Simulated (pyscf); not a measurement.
H₃Si–SiH•–SiH₃ + H₂ → H₃Si–SiH₂–SiH₃ + H•, a hydrogen abstraction (doublet surface; H–H broken, H–Si formed). Optimised with ωB97X-D3(BJ)/def2-SVP in PySCF. Energies in kJ/mol from the separated reactants.

Small-basis levels: PySCF, no dispersion term, spherical d functions. AM1 to PM7: differences of heats of formation from MOPAC, which are fitted to 298 K values and so differ in kind from electronic energies by zero-point and thermal terms. GFN2-xTB: tblite, with spin polarisation for open shells. Open shells are spin-unrestricted. 

```json
[
 {"level": "MP2/6-31G*", "barrier": "93.3", "reaction energy": "+57.3"},
 {"level": "PBE/6-31G*", "barrier": "80.9", "reaction energy": "+80.2"},
 {"level": "B3LYP/STO-3G", "barrier": "76.1", "reaction energy": "+79.6"},
 {"level": "B3LYP/LANL2DZ", "barrier": "92.8", "reaction energy": "+93.0"},
 {"level": "GFN2-xTB", "barrier": "20.2", "reaction energy": "+16.0"},
 {"level": "AM1", "barrier": "144.6", "reaction energy": "+159.5"},
 {"level": "PM6", "barrier": "169.8", "reaction energy": "+217.0"},
 {"level": "ωB97M-D3(BJ)/def2-TZVP", "barrier": "88.1", "reaction energy": "+73.2"}
]
```

Against the last row the barrier runs from -67.9 (GFN2-xTB) to +81.7 kJ/mol (PM6). At B3LYP/STO-3G, B3LYP/LANL2DZ, AM1, PM6 this geometry lies under one side, so the entry may be no barrier of that level: it is a single point on another level's saddle. ωB97M-D3(BJ)/def2-TZVP has limits of its own. This is the saddle that the search found; another between the same sides may lie lower. The angle at the transferred H is 178°.
